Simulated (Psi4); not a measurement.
# One shape, several levels: C2H3S (SMILES C[C]=S)

Aim: a comparison of 3 runs (UB3LYP/3-21G, UB3LYP/6-31G*, UDSD-BLYP/6-311++G**) of C2H3S. 

The results are computed with Psi4 1.11.

### 1 The structure to begin with

C2H3S has 6 atoms, charge 0, and is taken as a doublet. As SMILES, `C[C]=S`. The shape is that of a GFN2-xTB optimisation.

Bond lengths: C1–C2 1.458 Å, C2–S3 1.575 Å, C1–H4 1.090 Å, C1–H5 1.092 Å, C1–H6 1.092 Å. Angles: C1–C2–S3 136.0°, C2–C1–H4 111.2°, C2–C1–H5 109.6°, C2–C1–H6 110.3°, H4–C1–H5 108.8°, H4–C1–H6 109.0°, H5–C1–H6 107.9°.

### 2 Energy and gradient at UB3LYP/3-21G (run 1)

File run.py:

```python
import psi4

psi4.set_memory('1600 MB')
psi4.set_num_threads(1)
psi4.set_output_file('run.log', False)

mol = psi4.geometry("""
0 2
C     -0.346380     0.309820    -0.233500
C      0.206870    -0.890160     0.383440
S      1.579630    -1.298300     1.037820
H     -1.386870     0.160740    -0.523040
H      0.233690     0.564840    -1.123230
H     -0.286940     1.153060     0.458510
symmetry c1
no_reorient
no_com
""")

options = {'basis': '3-21G', 'reference': 'uks', 'puream': True, 'e_convergence': 1e-09, 'd_convergence': 1e-08, 'scf_type': 'pk', 'dft_radial_points': 99, 'dft_spherical_points': 590, 'maxiter': 200}
psi4.set_options(options)

e_tot, wfn = psi4.gradient("b3lyp", molecule=mol, return_wfn=True)
print('gradient / Eh bohr^-1')
print(e_tot.np.round(6))
print(f'energy = {wfn.energy():.10f} Eh')
```

Started as:

```console
python run.py
```

run.log:

```text
[ 0.03233504 -0.0022548   0.01332927]
 [-0.04081223  0.01408835 -0.02035563]
 [ 0.00282172 -0.00165111  0.00162384]
 [-0.00193201 -0.00268821  0.0042256 ]
 [-0.00020058 -0.00482586 -0.001814  ]]

    h
    h
    h

    -----------------------------------------------------------------------

[... 171 lines left out ...]
   @UKS iter SAD:  -473.40968874413988   -4.73410e+02   0.00000e+00
[... 7 lines left out ...]
   @UKS iter   8:  -473.73568510872894   -3.99474e-06   7.03603e-06 DIIS
[... 15 lines left out ...]
   @S^2 Expected:                7.500000000E-01
[... 58 lines left out ...]
    Two-Electron Energy =                 291.3126498312693116
[... 127 lines left out ...]
    Weights Tolerance      =       1.00E-15
[... 1 line left out ...]
  -Total Gradient:
     Atom            X                  Y                   Z
    ------   -----------------  -----------------  -----------------
       1        0.007789993306    -0.002659534743     0.002988693730
       2        0.032335035107    -0.002254802829     0.013329270002
       3       -0.040812233148     0.014088345915    -0.020355634201
       4        0.002821716674    -0.001651105924     0.001623839658
       5       -0.001932010478    -0.002688205875     0.004225600000
       6       -0.000200584817    -0.004825864523    -0.001813998554

	total time  =          1 seconds =       0.02 minutes
```

The script printed:

```text
gradient / Eh bohr^-1
[[ 0.00779  -0.00266   0.002989]
 [ 0.032335 -0.002255  0.013329]
 [-0.040812  0.014088 -0.020356]
 [ 0.002822 -0.001651  0.001624]
 [-0.001932 -0.002688  0.004226]
 [-0.000201 -0.004826 -0.001814]]
energy = -473.7356854607 Eh
```

Run time: 8.1 s. Hardware: 1 thread of Intel Xeon 6975P-C (Granite Rapids), shared host; peak memory 0.52 GiB.

### 3 The energy at UB3LYP/6-31G(d) (spherical functions) (run 2)

File input.dat:

```
memory 1600 MB

molecule m {
  0 2
  C     -0.346380     0.309820    -0.233500
  C      0.206870    -0.890160     0.383440
  S      1.579630    -1.298300     1.037820
  H     -1.386870     0.160740    -0.523040
  H      0.233690     0.564840    -1.123230
  H     -0.286940     1.153060     0.458510
  units angstrom
  symmetry c1
}

set reference uks
set puream true
set e_convergence 1e-09
set d_convergence 1e-08
set scf_type pk
set dft_radial_points 99
set dft_spherical_points 590
set maxiter 200

energy('b3lyp/6-31G*')
print_variables()
```

Started as:

```console
psi4 -n 1 input.dat output.dat
```

output.dat:

```text
Psi4 1.11 release

   => Loading Basis Set <=

    Name: 6-31G*
    Role: ORBITAL
    Keyword: BASIS

         ---------------------------------------------------------
                                   SCF
                              UKS Reference
                        1 Threads,   1525 MiB Core
         ---------------------------------------------------------

  ==> Geometry <==

    Molecular point group: c1
    Full point group: C1

    Geometry (in Angstrom), charge = 0, multiplicity = 2:

[... 140 lines left out ...]
                        Total Energy        Delta E     RMS |[F,P]|
[... 9 lines left out ...]
   @UKS iter   8:  -476.12749374298306   -6.38766e-06   9.51204e-06 DIIS
[... 16 lines left out ...]
   @S^2 Expected:                7.500000000E-01
[... 55 lines left out ...]
    DFT Exchange-Correlation Energy =     -30.3559521641222325
[... 53 lines left out ...]
  "SCF TOTAL ENERGY"            =>    -476.127495151652
[... 5 lines left out ...]
  Array Variable Map:
  ----------------------------------------------------------------------------
  "CURRENT DIPOLE"              =>      -0.367325542577 ... -0.375855685922 1 by 3
  "SCF DIPOLE"                  =>      -0.367325542577 ... -0.375855685922 1 by 3
  "SCF TOTAL ENERGIES"          =>    -475.750958838872 ... -476.127495151652 1 by 15

    Psi4 run time: 0:00:08.68
```

Wall time 9.6 s (1 thread of Intel Xeon 6975P-C (Granite Rapids), shared host); peak memory 0.69 GiB.

### 4 The energy at UDSD-BLYP/6-311++G(d,p) (density fitting, density fitting for correlation) (run 3)

File job.py:

```python
import psi4

psi4.set_memory('1600 MB')
psi4.set_num_threads(1)
psi4.set_output_file('output.dat', False)

geom = psi4.geometry("""
0 2
C     -0.346380     0.309820    -0.233500
C      0.206870    -0.890160     0.383440
S      1.579630    -1.298300     1.037820
H     -1.386870     0.160740    -0.523040
H      0.233690     0.564840    -1.123230
H     -0.286940     1.153060     0.458510
units angstrom
symmetry c1
""")

psi4.set_options({
    'basis': '6-311++G**',
    'reference': 'uks',
    'scf_type': 'disk_df',
    'freeze_core': True,
})

result = psi4.energy("dsd-blyp", molecule=geom)
print(f'dsd-blyp energy: {result:.10f} Eh')
```

Started as:

```console
python job.py
```

output.dat:

```text
Psi4 1.11 release

   => Loading Basis Set <=

    Name: 6-311++G**
    Role: ORBITAL
    Keyword: BASIS

         ---------------------------------------------------------
                                   SCF
                              UKS Reference
                        1 Threads,   1525 MiB Core
         ---------------------------------------------------------

  ==> Geometry <==

    Molecular point group: c1
    Full point group: C1

    Geometry (in Angstrom), charge = 0, multiplicity = 2:

[... 152 lines left out ...]
   @DF-UKS iter   1:  -475.43843632460448   -4.63173e-01   5.34396e-03 ADIIS/DIIS
[... 9 lines left out ...]
   @DF-UKS iter  11:  -475.56951298189313   -1.68668e-05   5.57879e-06 DIIS
[... 61 lines left out ...]
  @DF-UKS Final Energy:  -475.56951616201604
[... 35 lines left out ...]
 Dipole Z            :          2.2897671           -2.7117238           -0.4219566
[... 44 lines left out ...]
	 SCS Total Energy          =    -476.0107006217049275 [Eh]
[... 2 lines left out ...]
    DSD-BLYP Energy Summary
    -----------------------
    DFT Reference Energy                  =  -475.5695161620160434
    Scaled MP2 Correlation                =    -0.2223792251255695
    @Final double-hybrid DFT total energy =  -475.7918953871416079

	total time  =          0 seconds =       0.00 minutes
```

On the terminal:

```text
dsd-blyp energy: -475.7918953871 Eh
```

Run time: 6.6 s. Hardware: 1 thread of Intel Xeon 6975P-C (Granite Rapids), shared host; peak memory 0.55 GiB.

### 5 Overview of the runs

```
run                                                                    level      task  integrals  integral approximation  energy (Eh)  dipole moment (D)  HOMO energy (eV)  LUMO energy (eV)  wall time
  1                                                             UB3LYP/3-21G  gradient         pk                    none  -473.735685               2.39             -4.99             -2.06      8.1 s
  2                                      UB3LYP/6-31G* (spherical functions)    energy         pk                    none  -476.127495               2.18             -5.02             -2.04      9.6 s
  3  UDSD-BLYP/6-311++G** (density fitting, density fitting for correlation)    energy    disk_df       program's default  -475.791895                  –             -7.74              0.06      6.6 s
```

### 6 Outcome

| quantity | value |
| --- | --- |
| run 3: total energy | -475.79190 Eh |
| run 3: HOMO energy (SCF part's orbitals) (highest over α and β) | -7.74 eV |
| run 3: LUMO energy (SCF part's orbitals) (lowest over α and β) | 0.06 eV |
| run 3: ⟨S²⟩ | 0.782 |

**Reading.** Totals of different functionals can't be ranked against each other. All runs together took 24 s, the longest 9.6 s.
